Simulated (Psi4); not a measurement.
# U-wB97X-D/6-31G(d) (spherical functions, sweep point 3) run of C2H2F (SMILES C=[C]F)

What is the vertical electron affinity of C2H2F at U-wB97X-D/6-31G* (spherical functions, sweep point 3)? 

The calculation is run with Psi4 1.11.

**1. The structure to begin with**

C2H2F: 5 atoms, total charge 0, spin state doublet. SMILES: `C=[C]F`. The coordinates come from a PBE0-D4/def2-TZVP relaxation.

Bond lengths: C1–C2 1.309 Å, C2–F3 1.302 Å, C1–H4 1.087 Å, C1–H5 1.080 Å. Angles: C1–C2–F3 130.3°, C2–C1–H4 120.7°, C2–C1–H5 119.9°, H4–C1–H5 119.4°.

**2. The energy at U-wB97X-D/6-31G(d) (spherical functions, sweep point 3)**

c2h2f.py

```python
import psi4

psi4.set_memory('1600 MB')
psi4.set_num_threads(1)
psi4.core.set_output_file('psi4.out', False)

geom = psi4.geometry("""
0 2
C      0.488200    -0.200400     0.008400
C     -0.592700     0.393700     0.447100
F     -1.725600     0.629500    -0.148900
H      0.534700    -0.590400    -1.005400
H      1.345200    -0.306200     0.657500
symmetry c1
""")

options = {'basis': '6-31G*', 'reference': 'uks', 'puream': True, 'scf_type': 'pk', 'dft_radial_points': 99, 'dft_spherical_points': 590, 'maxiter': 150}
psi4.set_options(options)

e = psi4.energy('WB97X-D', molecule=geom)
print(f'total energy {e:.8f} hartree = {e * 27.211386:.5f} eV')
for k, v in sorted(psi4.core.scalar_variables().items()):
    print(f'{k:45s} {v:18.10f}')
```

Started as:

```sh
$ python c2h2f.py
```

psi4.out:

```text
[...]
  Running in c1 symmetry.
[...]
  Nuclear repulsion =   60.961139739115154
[...]
  Multiplicity = 2
[...]
  Nalpha       = 12
  Nbeta        = 11
[...]
    Number of basis functions: 46
[...]
   @UKS iter   1:  -176.98474421180711   -4.71022e-01   9.02714e-03 DIIS/ADIIS
[...]
   @UKS iter  11:  -177.07441541170130   -3.95642e-09   2.44791e-07 DIIS
[...]
   @S^2 Observed:                7.629031391E-01
[...]
    Orbital Energies [Eh]
    ---------------------
    Alpha Occupied:
       1A    -24.870650     2A    -10.401604     3A    -10.296636
       4A     -1.371113     5A     -0.876459     6A     -0.709947
       7A     -0.602263     8A     -0.586561     9A     -0.582148
      10A     -0.511036    11A     -0.352732    12A     -0.341603
    Alpha Virtual:
      13A      0.100805    14A      0.205862    15A      0.220343
      16A      0.330540    17A      0.405783    18A      0.586615
      19A      0.613806    20A      0.631426    21A      0.679484
      22A      0.714732    23A      0.764072    24A      0.884333
      25A      0.978329    26A      1.021755    27A      1.152020
[...]
  @UKS Final Energy:  -177.07441541170130
   => Energetics <=
    Nuclear Repulsion Energy =             60.9611397391151542
    One-Electron Energy =                -363.1094370405556901
    Two-Electron Energy =                 140.3938961270513914
    DFT Exchange-Correlation Energy =     -15.3194862413312727
    Empirical Dispersion Energy =          -0.0005279959808498
    VV10 Nonlocal Energy =                  0.0000000000000000
    Total Energy =                       -177.0744154117012954
[...]
 Multipole Moments:
 ------------------------------------------------------------------------------------
     Multipole            Electronic (a.u.)      Nuclear  (a.u.)        Total (a.u.)
 ------------------------------------------------------------------------------------
 L = 1.  Multiply by 2.5417464519 to convert [e a0] to [Debye]
 Dipole X            :         -3.7640462            4.0554146            0.2913683
 Dipole Y            :          1.5676144           -1.7111878           -0.1435734
 Dipole Z            :          0.1599124           -0.2330006           -0.0730882
 Magnitude           :                                                    0.3329425
[...]
```

Standard output:

```text
total energy -177.07441541 hartree = -4818.44027 eV
CURRENT ENERGY                                   -177.0744154117
CURRENT REFERENCE ENERGY                         -177.0744154117
DD SOLVATION ENERGY                                 0.0000000000
DFT FUNCTIONAL TOTAL ENERGY                      -177.0738874157
DFT TOTAL ENERGY                                 -177.0744154117
DFT VV10 ENERGY                                     0.0000000000
DFT XC ENERGY                                     -15.3194862413
DISPERSION CORRECTION ENERGY                       -0.0005279960
GRID ELECTRONS ALPHA                               12.0000001283
GRID ELECTRONS BETA                                11.0000001368
GRID ELECTRONS TOTAL                               23.0000002651
NUCLEAR REPULSION ENERGY                           60.9611397391
ONE-ELECTRON ENERGY                              -363.1094370406
PCM POLARIZATION ENERGY                             0.0000000000
PE ENERGY                                           0.0000000000
SCF ITERATION ENERGY                             -177.0744154117
SCF ITERATIONS                                     11.0000000000
SCF TOTAL ENERGY                                 -177.0744154117
TWO-ELECTRON ENERGY                               140.3938961271
WB97X-D DISPERSION CORRECTION ENERGY               -0.0005279960
XC GRID RADIAL POINTS                              99.0000000000
XC GRID SPHERICAL POINTS                          590.0000000000
XC GRID TOTAL POINTS                           277385.0000000000
```

Run time: 8.4 s. Hardware: 1 thread of Intel Xeon Platinum 8488C (Sapphire Rapids), shared host; peak memory 0.57 GiB.

**3. The singlet anion**

run.py

```python
import psi4

psi4.set_memory('1600 MB')
psi4.set_num_threads(1)
psi4.core.set_output_file('output.dat', False)

m = psi4.geometry("""
-1 1
C      0.488200    -0.200400     0.008400
C     -0.592700     0.393700     0.447100
F     -1.725600     0.629500    -0.148900
H      0.534700    -0.590400    -1.005400
H      1.345200    -0.306200     0.657500
symmetry c1
""")

psi4.set_options({
    'basis': '6-31G*',
    'puream': True,
    'scf_type': 'pk',
    'dft_radial_points': 99,
    'dft_spherical_points': 590,
})

energy_value = psi4.energy('wb97x-d')
print('E =', round(energy_value, 9))
```

Started as:

```sh
$ python run.py
```

output.dat:

```text
[...]
  Running in c1 symmetry.
[...]
  Nuclear repulsion =   60.961139739115154
[...]
  Multiplicity = 1
[...]
  Nalpha       = 12
  Nbeta        = 12
[...]
    Number of basis functions: 46
[...]
   @RKS iter   1:  -176.88299046419894   -3.69268e-01   1.19940e-02 DIIS/ADIIS
[...]
   @RKS iter   9:  -177.05517118432164   -1.94399e-08   4.17915e-07 DIIS
[...]
    Orbital Energies [Eh]
    ---------------------
    Doubly Occupied:
       1A    -24.559339     2A    -10.016554     3A     -9.996813
       4A     -1.062842     5A     -0.560897     6A     -0.409459
       7A     -0.296163     8A     -0.284309     9A     -0.277351
      10A     -0.228389    11A     -0.051633    12A      0.049972
[...]
  @RKS Final Energy:  -177.05517118432164
   => Energetics <=
    Nuclear Repulsion Energy =             60.9611397391151542
    One-Electron Energy =                -370.0899265601768775
    Two-Electron Energy =                 147.5922353400305838
    DFT Exchange-Correlation Energy =     -15.5180917073096278
    Empirical Dispersion Energy =          -0.0005279959808498
    VV10 Nonlocal Energy =                  0.0000000000000000
    Total Energy =                       -177.0551711843216367
[...]
 Multipole Moments:
 ------------------------------------------------------------------------------------
     Multipole            Electronic (a.u.)      Nuclear  (a.u.)        Total (a.u.)
 ------------------------------------------------------------------------------------
 L = 1.  Multiply by 2.5417464519 to convert [e a0] to [Debye]
 Dipole X            :         -4.6686922            4.0554146           -0.6132776
 Dipole Y            :          1.7122126           -1.7111878            0.0010248
 Dipole Z            :         -0.4352966           -0.2330006           -0.6682971
 Magnitude           :                                                    0.9070455
[...]
```

The script printed:

```text
E = -177.055171184
```

It took 5.7 s on 1 thread of Intel Xeon Platinum 8488C (Sapphire Rapids), shared host; peak memory 0.57 GiB.

**4. Summary of results**

At U-wB97X-D/6-31G* (spherical functions, sweep point 3):

```
                                                            quantity          value
                                         doublet C2H2F: total energy  -177.07442 Eh
                                        doublet C2H2F: dipole moment         0.85 D
                   doublet C2H2F: HOMO energy (highest over α and β)       -9.30 eV
                    doublet C2H2F: LUMO energy (lowest over α and β)       -0.22 eV
                                    doublet C2H2F: dispersion energy   -1.39 kJ/mol
                                                 doublet C2H2F: ⟨S²⟩          0.763
                                         singlet anion: total energy  -177.05517 Eh
                                          singlet anion: HOMO energy        1.36 eV
                                          singlet anion: LUMO energy       11.30 eV
singlet anion: HOMO–LUMO gap (to an unbound level, set by the basis)        9.94 eV
                                    singlet anion: dispersion energy   -1.39 kJ/mol
                   vertical electron affinity (to the singlet anion)      -0.524 eV
```

The anion lies 0.52 eV (12.1 kcal/mol) above the neutral: the electron isn't bound at this level, and such a value depends on the basis. Without diffuse functions anions come out too high. The HOMO (singlet anion) lies at positive energy, 1.36 eV; only total energies tell whether the electron is bound.
